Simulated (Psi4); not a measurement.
# HNCO (isocyanic acid) at r2SCAN/cc-pVDZ (sweep point 7)

What is the vertical ionisation energy of HNCO (isocyanic acid) at r2SCAN/cc-pVDZ (sweep point 7)? 

The results are computed with Psi4 1.11.

4 further runs of the same task are left out: 4 set aside as unsound or not needed.

## Step 1: The structure to begin with

HNCO: 4 atoms, total charge 0, spin state singlet. SMILES: `N=C=O`. The coordinates come from a PBE0-D4/def2-TZVP relaxation.

Bond lengths: N1–C2 1.208 Å, C2–O3 1.161 Å, N1–H4 1.004 Å. Angles: N1–C2–O3 173.0°, C2–N1–H4 125.4°.

## Step 2: A single-point energy at r2SCAN/cc-pVDZ (sweep point 7)

Input file chno.dat:

```
memory 1.6 GB

molecule mol {
  N      0.95431169    -0.73850497    -0.79859826
  C     -0.87362039     0.30386796     0.08768329
  O     -2.76240165     1.21925130     0.72452100
  H      2.68152137    -0.78461429    -0.01360603
  units bohr
  symmetry c1
}

set {
  basis                cc-pVDZ
  reference            rks
  puream               true
  scf_type             pk
  dft_radial_points    99
  dft_spherical_points 590
  d_convergence        1e-10
  e_convergence        1e-10
}

e_tot, wfn = energy('r2scan', return_wfn=True)
```

The run is started by

```bash
psi4 -n 1 chno.dat chno.out
```

chno.out:

```text
[...]
  Running in c1 symmetry.
[...]
  Nuclear repulsion =   59.480594072200560
[...]
  Multiplicity = 1
[...]
  Nalpha       = 11
  Nbeta        = 11
[...]
    Number of basis functions: 47
[...]
   @RKS iter   1:  -168.43083193226590   -1.73977e-01   1.41316e-02 ADIIS/DIIS
[...]
   @RKS iter  12:  -168.61084525782604    3.41061e-13   8.27014e-11 DIIS
[...]
    Orbital Energies [Eh]
    ---------------------
    Doubly Occupied:
       1A    -19.018311     2A    -14.195274     3A    -10.184666
       4A     -1.079190     5A     -0.909290     6A     -0.570258
       7A     -0.468951     8A     -0.428231     9A     -0.424506
      10A     -0.295358    11A     -0.270442
[...]
  @RKS Final Energy:  -168.61084525782604
   => Energetics <=
    Nuclear Repulsion Energy =             59.4805940722005602
    One-Electron Energy =                -346.7188834710880769
    Two-Electron Energy =                 139.8260536001129424
    DFT Exchange-Correlation Energy =     -21.1986094590514966
    Empirical Dispersion Energy =           0.0000000000000000
    VV10 Nonlocal Energy =                  0.0000000000000000
    Total Energy =                       -168.6108452578260426
[...]
 Multipole Moments:
 ------------------------------------------------------------------------------------
     Multipole            Electronic (a.u.)      Nuclear  (a.u.)        Total (a.u.)
 ------------------------------------------------------------------------------------
 L = 1.  Multiply by 2.5417464519 to convert [e a0] to [Debye]
 Dipole X            :         -0.9884684            1.7679693            0.7795010
 Dipole Y            :          0.4444511           -0.5238936           -0.0794425
 Dipole Z            :          0.2732104           -0.0203745            0.2528359
 Magnitude           :                                                    0.8233218
[...]
```

Run time: 16 s. Hardware: 1 thread of Intel Xeon Platinum 8259CL at 2.50GHz (Skylake/Cascade Lake), shared host; peak memory 0.96 GiB.

## Step 3: The doublet cation at the same level

Input file input.inp:

```
memory 1600 mb

molecule {
  1 2
  N      0.95431169    -0.73850497    -0.79859826
  C     -0.87362039     0.30386796     0.08768329
  O     -2.76240165     1.21925130     0.72452100
  H      2.68152137    -0.78461429    -0.01360603
  units au
  symmetry c1
}

set {
  basis cc-pVDZ
  reference uks
  puream true
  scf_type pk
  dft_radial_points 99
  dft_spherical_points 590
  d_convergence 1e-10
  e_convergence 1e-10
  maxiter 150
}

result, w = energy("r2scan", return_wfn=True)
print_variables()
```

The run is started by

```bash
psi4 -i input.inp -o input.out -n 1
```

input.out:

```text
[...]
  Running in c1 symmetry.
[...]
  Nuclear repulsion =   59.480594072200560
[...]
  Multiplicity = 2
[...]
  Nalpha       = 11
  Nbeta        = 10
[...]
    Number of basis functions: 47
[...]
   @UKS iter   1:  -168.13762410561051    1.19230e-01   7.45067e-03 DIIS/ADIIS
[...]
   @UKS iter  17:  -168.19086731073679    5.68434e-14   9.48282e-11 DIIS
[...]
   @S^2 Observed:                7.735193788E-01
[...]
    Orbital Energies [Eh]
    ---------------------
    Alpha Occupied:
       1A    -19.409136     2A    -14.601256     3A    -10.535042
       4A     -1.444841     5A     -1.298446     6A     -0.921669
       7A     -0.813241     8A     -0.796369     9A     -0.766229
      10A     -0.674415    11A     -0.650553
    Alpha Virtual:
      12A     -0.334606    13A     -0.307352    14A     -0.215401
      15A     -0.097574    16A      0.138570    17A      0.180083
      18A      0.189144    19A      0.213901    20A      0.313195
      21A      0.415998    22A      0.422613    23A      0.512297
      24A      0.588093    25A      0.695743    26A      0.705341
[...]
  @UKS Final Energy:  -168.19086731073679
   => Energetics <=
    Nuclear Repulsion Energy =             59.4805940722005602
    One-Electron Energy =                -338.8512920263945603
    Two-Electron Energy =                 131.9956593630605823
    DFT Exchange-Correlation Energy =     -20.8158287196033989
    Empirical Dispersion Energy =           0.0000000000000000
    VV10 Nonlocal Energy =                  0.0000000000000000
    Total Energy =                       -168.1908673107367918
[...]
 Multipole Moments:
 ------------------------------------------------------------------------------------
     Multipole            Electronic (a.u.)      Nuclear  (a.u.)        Total (a.u.)
 ------------------------------------------------------------------------------------
 L = 1.  Multiply by 2.5417464519 to convert [e a0] to [Debye]
 Dipole X            :         -0.5219410            1.7679693            1.2460284
 Dipole Y            :          0.2405566           -0.5238936           -0.2833370
 Dipole Z            :          0.1543202           -0.0203745            0.1339457
 Magnitude           :                                                    1.2848377
[...]
```

Run time: 29 s. Hardware: 1 thread of Intel Xeon Platinum 8259CL at 2.50GHz (Skylake/Cascade Lake), shared host; peak memory 0.96 GiB.

## Step 4: Outcome

Level: r2SCAN/cc-pVDZ (sweep point 7).

```
                                          quantity          value
                        singlet HNCO: total energy  -168.61085 Eh
                       singlet HNCO: dipole moment         2.09 D
                         singlet HNCO: HOMO energy       -7.36 eV
                         singlet HNCO: LUMO energy       -0.20 eV
                       singlet HNCO: HOMO–LUMO gap        7.16 eV
                      doublet cation: total energy  -168.19087 Eh
doublet cation: HOMO energy (highest over α and β)      -17.18 eV
 doublet cation: LUMO energy (lowest over α and β)      -15.32 eV
                              doublet cation: ⟨S²⟩          0.774
vertical ionisation energy (to the doublet cation)      11.428 eV
```

**Reading.** The vertical ionisation energy comes to 11.43 eV (1103 kJ/mol). The negative HOMO energy of the first species, 7.36 eV, lies 4.07 eV below that difference.
